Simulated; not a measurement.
**B2H, quartet: how well a Morse curve fills in a stretch**

Starting geometry (PBE0/def2-TZVP stationary point for this spin, which needn't be the lowest; state Σ⁻ or Δ):

```tsv
atom	x (Å)	y (Å)	z (Å)
B	0.0000	0.0000	0.1141
B	0.0000	0.0000	-1.4064
H	0.0000	0.0000	1.2923
```

Atom B2 moves along the line of the distance B1-B2, all else staying in place. Energies are in eV from the starting point at each level.

Basis 6-31G. Only valence electrons are correlated (noble-gas cores frozen).

Full CI is exact within this basis and frozen core; it isn't the basis-set limit.

```
distance B1-B2 (Å)  full CI
             1.235    2.651
             1.335    1.040
             1.520    0.000
             1.646    0.097
             1.895    1.065
             2.063        ?
             2.467    3.486
             2.858    4.244
             3.299    4.504
             4.018    4.590
             5.189    4.615
```

A Morse curve E(r) = E0 + De (1 − exp(−a (r − re)))² is laid through the three points about the minimum (1.335, 1.520, 1.646 Å), with E0 + De set to the last point:

```
  level  re (Å)  a (1/Å)  E0 (eV)  De (eV)  k = 2 De a² (eV/Å²)
full CI   1.552    1.800   -0.016    4.631                 30.0
```

Use the full-CI fit to predict the withheld energy at 2.063 Å.

exp(−1.800 × (2.063 − 1.552)) = 0.3986; E = -0.016 + 4.631 × (1 − 0.3986)² = 1.659 eV. Full CI in 6-31G gives 1.879 eV, so the Morse form is 0.220 eV too low there (4.8 % of De). At the other points past the fit it misses by up to 0.48 eV (at 2.467 Å), so the curve isn't Morse-like throughout.

De here is the energy of pulling rigid fragments apart in this basis, without relaxation or zero-point terms. The set has no polarisation functions, so bonds come out too long and too weak, lengths by little and strengths by some 10 % for bonds to hydrogen.

Run times: 263 timed runs behind this (inputs of 3 atoms) took 0.18 to 58 s of wall time each (median 1.6 s), on one thread of Arm Neoverse V1. For example: PBE/6-31G (11 runs), 0.36 to 6 s each; PBE0/6-31G (11 runs), 0.36 to 4.5 s each. Launch command: `dft run in.yaml --threads 1 --pin off --events-out ev --progress --plain --max-ram 2393MiB`. The times give a sense of scale, and aren't a controlled comparison. The hosts were shared with other jobs. The program was a development build.
